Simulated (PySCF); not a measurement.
PySCF input (M06-L/def2-TZVPD):

```python
from pyscf import gto, scf, dft

mol = gto.M(
    atom='''
    C     0.04738605   -0.73399474   -0.76077700
    S    -0.05175946   -0.05642156    0.82248580
    C    -0.02223317    0.71256593   -0.86933753
    H     0.77601324   -1.44171845   -1.12765131
    H     0.86305124    1.29896650   -1.09971049
    H    -0.96183053    1.17406972   -1.15172393
    ''',
    basis='def2-tzvpd',
    charge=0,
    spin=1,
    verbose=4,
)

mf = dft.UKS(mol, xc='m06l').density_fit(auxbasis='def2-universal-jkfit')
mf.grids.level = 4
mf.conv_tol = 1e-9
mf.max_cycle = 100
mf.max_memory = 1500
mf.kernel()
if not mf.converged:
    mf = mf.newton()
    mf.kernel(mf.make_rdm1())
for _ in range(2):
    mo, _, stable, _ = mf.stability(return_status=True)
    if stable:
        break
    mf.kernel(mf.make_rdm1(mo, mf.mo_occ))
mf.analyze()
```

End of the output:

```
Extra cycle  E= -476.147318496806  delta_E= 4.42e-10  |g|= 3.07e-05  |ddm|= 5.76e-05
converged SCF energy = -476.147318496806  <S^2> = 0.7559199  2S+1 = 2.0059112
uhf_internal: lowest eigs of H = [0.92118774 0.92890712 0.93555099]
<class 'pyscf.df.df_jk.DFUKS'> wavefunction is stable in the internal stability analysis
**** SCF Summaries ****
Total Energy =                        -476.147318496806463
Nuclear Repulsion Energy =              93.683309675349804
One-electron Energy =                 -839.950646546142252
Two-electron Energy =                  270.120018373985999
Two-electron Coulomb Energy =          307.773332335267526
DFT Exchange-Correlation Energy =      -37.653313961281512
HOMO-LUMO gap [eV] =                     1.931450703290628
**** MO energy ****
                             alpha | beta                alpha | beta
MO #1   energy= -88.5404370278888  | -88.5389070290492  occ= 1 | 1
MO #2   energy= -10.1024086065773  | -10.1028590345282  occ= 1 | 1
MO #3   energy= -10.0938711284649  | -10.082296583015   occ= 1 | 1
MO #4   energy= -7.9002316031643   | -7.899228488302    occ= 1 | 1
MO #5   energy= -5.81122254391986  | -5.81014149378504  occ= 1 | 1
MO #6   energy= -5.80795177759384  | -5.80651672347349  occ= 1 | 1
MO #7   energy= -5.80314989114522  | -5.79982305314821  occ= 1 | 1
MO #8   energy= -0.842493209173181 | -0.830276722055348 occ= 1 | 1
MO #9   energy= -0.602541832671648 | -0.598415905412388 occ= 1 | 1
MO #10  energy= -0.565959711343339 | -0.540653385115629 occ= 1 | 1
MO #11  energy= -0.451109525354163 | -0.440991879782324 occ= 1 | 1
MO #12  energy= -0.424659952940747 | -0.414096639469722 occ= 1 | 1
MO #13  energy= -0.321112551651106 | -0.309905607076983 occ= 1 | 1
MO #14  energy= -0.309879416781821 | -0.301158090142778 occ= 1 | 1
MO #15  energy= -0.260045965155026 | -0.237617727594241 occ= 1 | 1
MO #16  energy= -0.169215148869686 | -0.098235644118585 occ= 1 | 0
MO #17  energy= -0.0352052300670707 | -0.0294924624482391 occ= 0 | 0
MO #18  energy= 0.0118705361252885 | 0.0170513243033422 occ= 0 | 0
MO #19  energy= 0.0181304155455422 | 0.0231441825832078 occ= 0 | 0
MO #20  energy= 0.0273808321794152 | 0.034785365261345  occ= 0 | 0
MO #21  energy= 0.0323937861033579 | 0.0438829804070531 occ= 0 | 0
MO #22  energy= 0.065836066914825  | 0.0745104840915969 occ= 0 | 0
MO #23  energy= 0.0701505899267348 | 0.078674206486688  occ= 0 | 0
MO #24  energy= 0.0866223436037735 | 0.0876886789993561 occ= 0 | 0
MO #25  energy= 0.09848080953804   | 0.105716015739914  occ= 0 | 0
MO #26  energy= 0.121332652280278  | 0.124398663147341  occ= 0 | 0
MO #27  energy= 0.124760238270685  | 0.130512919781624  occ= 0 | 0
MO #28  energy= 0.153323909263208  | 0.15695451878939   occ= 0 | 0
MO #29  energy= 0.157967336145352  | 0.161692606186945  occ= 0 | 0
MO #30  energy= 0.168455224808345  | 0.171351320574689  occ= 0 | 0
MO #31  energy= 0.176659952123338  | 0.18196140024525   occ= 0 | 0
MO #32  energy= 0.192630022221771  | 0.196124361466739  occ= 0 | 0
MO #33  energy= 0.204717959688683  | 0.202758489096867  occ= 0 | 0
MO #34  energy= 0.216370800269461  | 0.220612666760869  occ= 0 | 0
MO #35  energy= 0.227578275538521  | 0.23122603718747   occ= 0 | 0
MO #36  energy= 0.231614319925127  | 0.234118043423737  occ= 0 | 0
MO #37  energy= 0.235143757186221  | 0.239460966002886  occ= 0 | 0
MO #38  energy= 0.246263950934965  | 0.245441596223664  occ= 0 | 0
MO #39  energy= 0.270637881474912  | 0.271099434619298  occ= 0 | 0
MO #40  energy= 0.295922150861753  | 0.297905068710568  occ= 0 | 0
MO #41  energy= 0.299101932062108  | 0.303179392699198  occ= 0 | 0
MO #42  energy= 0.300312332581551  | 0.306320166444091  occ= 0 | 0
MO #43  energy= 0.317407651105882  | 0.322179958628007  occ= 0 | 0
MO #44  energy= 0.319467735954238  | 0.325279091964397  occ= 0 | 0
MO #45  energy= 0.336094052928234  | 0.33668106085908   occ= 0 | 0
MO #46  energy= 0.349104386071101  | 0.351801791605514  occ= 0 | 0
MO #47  energy= 0.353987871524878  | 0.354709061910208  occ= 0 | 0
MO #48  energy= 0.366034421650013  | 0.367608243361014  occ= 0 | 0
MO #49  energy= 0.374887303899941  | 0.373172187085069  occ= 0 | 0
MO #50  energy= 0.378240026854058  | 0.380764521484854  occ= 0 | 0
MO #51  energy= 0.400906403817486  | 0.405916127065946  occ= 0 | 0
MO #52  energy= 0.414282875738186  | 0.412492770644685  occ= 0 | 0
MO #53  energy= 0.435671093621077  | 0.43953263644829   occ= 0 | 0
MO #54  energy= 0.450785528610993  | 0.453073453225675  occ= 0 | 0
MO #55  energy= 0.469582673739504  | 0.475430038557109  occ= 0 | 0
MO #56  energy= 0.4813249995561    | 0.484279661555345  occ= 0 | 0
MO #57  energy= 0.491429523594768  | 0.499454693432267  occ= 0 | 0
MO #58  energy= 0.516693776705916  | 0.525659710302988  occ= 0 | 0
MO #59  energy= 0.531738365060309  | 0.535880268165781  occ= 0 | 0
MO #60  energy= 0.549070192916418  | 0.559816250180171  occ= 0 | 0
MO #61  energy= 0.562720739673112  | 0.571463984408126  occ= 0 | 0
MO #62  energy= 0.583904276037884  | 0.588746618240767  occ= 0 | 0
MO #63  energy= 0.599826964017328  | 0.605201440744908  occ= 0 | 0
MO #64  energy= 0.64948857842841   | 0.656068828046324  occ= 0 | 0
MO #65  energy= 0.663699901146438  | 0.670679854400558  occ= 0 | 0
MO #66  energy= 0.68024264108774   | 0.682350845111156  occ= 0 | 0
MO #67  energy= 0.692047753400286  | 0.691336169856994  occ= 0 | 0
MO #68  energy= 0.698170314039571  | 0.703090191726261  occ= 0 | 0
MO #69  energy= 0.710071840075234  | 0.710020004001721  occ= 0 | 0
MO #70  energy= 0.724244987849292  | 0.725848862013232  occ= 0 | 0
MO #71  energy= 0.754177560845672  | 0.758855993298123  occ= 0 | 0
MO #72  energy= 0.885563285443467  | 0.888959450476467  occ= 0 | 0
MO #73  energy= 0.928314541333275  | 0.940385106459335  occ= 0 | 0
MO #74  energy= 1.01149963987547   | 1.02562130494423   occ= 0 | 0
MO #75  energy= 1.02829708413531   | 1.04150785119329   occ= 0 | 0
MO #76  energy= 1.06692887687655   | 1.08284366778445   occ= 0 | 0
MO #77  energy= 1.09948327335253   | 1.11422255234441   occ= 0 | 0
MO #78  energy= 1.13117133279952   | 1.13603190775505   occ= 0 | 0
MO #79  energy= 1.19283557833152   | 1.19855885001475   occ= 0 | 0
MO #80  energy= 1.20853408446961   | 1.21929475895596   occ= 0 | 0
MO #81  energy= 1.2468309540617    | 1.25340801152284   occ= 0 | 0
MO #82  energy= 1.33117851038411   | 1.33756550701906   occ= 0 | 0
MO #83  energy= 1.57056830851769   | 1.57687068004747   occ= 0 | 0
MO #84  energy= 1.59458558267789   | 1.6019538894691    occ= 0 | 0
MO #85  energy= 1.59827309992379   | 1.61301356094513   occ= 0 | 0
MO #86  energy= 1.61996407075889   | 1.63656997138834   occ= 0 | 0
MO #87  energy= 1.62446570592391   | 1.64084035856647   occ= 0 | 0
MO #88  energy= 1.66764711782636   | 1.67118246725758   occ= 0 | 0
MO #89  energy= 1.69060881600438   | 1.70626467506775   occ= 0 | 0
MO #90  energy= 1.71822770218932   | 1.73006518053413   occ= 0 | 0
MO #91  energy= 1.73316912226201   | 1.74894923152251   occ= 0 | 0
MO #92  energy= 1.76481923887311   | 1.78376191740097   occ= 0 | 0
MO #93  energy= 1.77925588066962   | 1.79262013388107   occ= 0 | 0
MO #94  energy= 1.80656858827837   | 1.81044669520813   occ= 0 | 0
MO #95  energy= 1.81473028280453   | 1.82217071635842   occ= 0 | 0
MO #96  energy= 1.84622144663452   | 1.85710433129835   occ= 0 | 0
MO #97  energy= 1.88329309070185   | 1.89141208776701   occ= 0 | 0
MO #98  energy= 1.95158545247724   | 1.95329191224907   occ= 0 | 0
MO #99  energy= 1.96812434507591   | 1.97953779190238   occ= 0 | 0
MO #100 energy= 1.97788991755942   | 2.00373927683793   occ= 0 | 0
MO #101 energy= 2.01895999081283   | 2.03964030903584   occ= 0 | 0
MO #102 energy= 2.04930013812318   | 2.056066886083     occ= 0 | 0
MO #103 energy= 2.1289084359058    | 2.13995139243348   occ= 0 | 0
MO #104 energy= 2.1460898074832    | 2.16652206766457   occ= 0 | 0
[...]
```

It need not be the lowest isomer of its formula.
